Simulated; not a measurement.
# O2Si: composite energy at a relaxed geometry

The task is a composite energy at a relaxed geometry, for O2Si.

Program: the Python package of the program. The levels of theory stand in the script. These are calculated values, not measurements.

## 1. The system

Bond lengths: O1–Si2 1.491 Å, Si2–O3 1.491 Å. Angles: O1–Si2–O3 179.9°.

The script holds or builds the structure itself.

## 2. The code

File o2si_composite.py:

```python
"""A composite energy for O2Si: DFT geometry, MP2 basis limit, coupled-cluster correction."""

import itertools
import warnings

import dft as az
from ase.data import atomic_numbers, covalent_radii
import numpy as np

warnings.simplefilter("ignore", az.DeckWarning)

geometry_ang = [
    ("O", (0.69123, 1.21729, 0.51374)),
    ("Si", (-0.00073, 0.00044, -0.00016)),
    ("O", (-0.69051, -1.21774, -0.51358)),
]
system = az.Crystal.molecule()
for symbol, xyz in geometry_ang:
    system = system.atom(symbol, xyz)

setup = system.calculation().basis(gaussian="def2-SVP").functional("PBE0")
symbols = [site.symbol for site in system.cartesian_sites]
start = np.array([site.position_ang for site in system.cartesian_sites], dtype=float)
summary = setup.relax(force_tolerance=0.01).run(threads=1, backend="cpu").report
end = np.array(summary["positions_ang"])
# pairs closer than 1.2 times the sum of covalent radii, before or after
radius = [covalent_radii[atomic_numbers[s]] for s in symbols]
span = lambda where, i, j: np.linalg.norm(where[i] - where[j])
bonded = [(i, j) for i, j in itertools.combinations(range(len(symbols)), 2) if min(span(start, i, j), span(end, i, j)) < 1.2 * (radius[i] + radius[j])]
print("pair        before    after (A)")
for i, j in bonded:
    print(f"{symbols[i]}{i}-{symbols[j]}{j}".ljust(10), f"{span(start, i, j):8.4f} {span(end, i, j):8.4f}")

minimum = az.Crystal.molecule()
for symbol, place in zip(symbols, end):
    minimum = minimum.atom(symbol, place.tolist())
at_minimum = minimum.calculation()
# MP2 extrapolated to the basis limit, plus the small-basis difference CCSD(T) - MP2
level = lambda method, basis: at_minimum.basis(gaussian=basis).correlation(method).run(threads=1, backend="cpu").report
small, large, cluster = level("mp2", "cc-pVDZ"), level("mp2", "cc-pVTZ"), level("ccsd_t", "cc-pVDZ")
corr = lambda each: (each["free_energy_ev"] - each["reference_energy_ev"]) / 27.211386246
mp2_limit = (27 * corr(large) - 8 * corr(small)) / 19
pieces = {"HF / cc-pVTZ": large["reference_energy_ev"] / 27.211386246, "MP2 correlation, DZ-TZ limit": mp2_limit, "CCSD(T) - MP2 / cc-pVDZ": corr(cluster) - corr(small)}
for name, value in pieces.items():
    print(f"{name:32s} {value:14.6f} Ha")
print(f"{'sum':32s} {sum(pieces.values()):14.6f} Ha")
print("T1 diagnostic", round(cluster["correlation"]["coupled_cluster"]["t1_diagnostic"], 4))
```

## 3. The input behind the calls

The package turns the script's settings into the engine's input (first run):

```yaml
crystal:
  periodic: [false, false, false]
  atoms:
    - { symbol: O, position_ang: [0.69123, 1.21729, 0.51374] }
    - { symbol: Si, position_ang: [-0.00073, 0.00044, -0.00016] }
    - { symbol: O, position_ang: [-0.69051, -1.21774, -0.51358] }
basis:
  gaussian:
    orbitals: def2-SVP
hamiltonian:
  xc: pbe0
relax:
  f_tol: 0.01
```

## 4. Launch

Started as:

```sh
$ python o2si_composite.py
```

What it wrote:

```text
pair        before    after (A)
O0-Si1       1.4912   1.5184
Si1-O2       1.4911   1.5184
HF / cc-pVTZ                        -438.717213 Ha
MP2 correlation, DZ-TZ limit          -0.638788 Ha
CCSD(T) - MP2 / cc-pVDZ               -0.011802 Ha
sum                                 -439.367803 Ha
T1 diagnostic 0.0275
```

It took 5.5 s on 1 thread of Arm Neoverse V2, shared host; peak memory 0.2 GiB.

## 5. The relaxation of run 0, step by step

The steps of the relaxation:

```csv
step,E - E(step 1) (eV),largest force component (eV/Å)
1,0.0000,1.4359
2,-0.0368,0.6397
3,-0.0465,0.0339
4,-0.0466,0.0008
```

Step 1 is the start.

Before: Bond lengths: O1–Si2 1.491 Å, Si2–O3 1.491 Å. Angles: O1–Si2–O3 179.9°.

After: Bond lengths: O1–Si2 1.518 Å, Si2–O3 1.518 Å. Angles: O1–Si2–O3 180.0°.

Run 0 is this relaxation; the runs after it count from 1.

## 6. The runs side by side

From the records of these 3 runs:

```tsv
run	basis	method	energy (eV)	iterations in all	CPU time (s)
1	cc-pVDZ	mp2	-11948.5943	12	0.25
2	cc-pVTZ	mp2	-11954.1570	12	0.69
3	cc-pVDZ	ccsd_t	-11948.9154	18	0.48
```

## 7. Results

| quantity | value |
| --- | --- |
| T1 diagnostic | 0.0275 |
| composite energy | -439.367803 Ha |
| runs compared | 3 |

What this shows: All 3 runs converged, in 12 to 18 cycles. A T1 diagnostic under about 0.02 supports a single-reference treatment; this one lies above (open shells tolerate somewhat more). Run 0: After 3 moves the largest shift is 0.027 Å. What to keep in mind:
- The sum leaves out core correlation, relativity, the Hartree-Fock basis error and zero-point energy; a DZ-TZ extrapolation is rough.
- Inner cores stay frozen, so this is valence correlation.
- For Al to Cl the sets with a tight d function, cc-pV(X+d)Z, are usual.
- An extrapolation from small basis sets is rough.
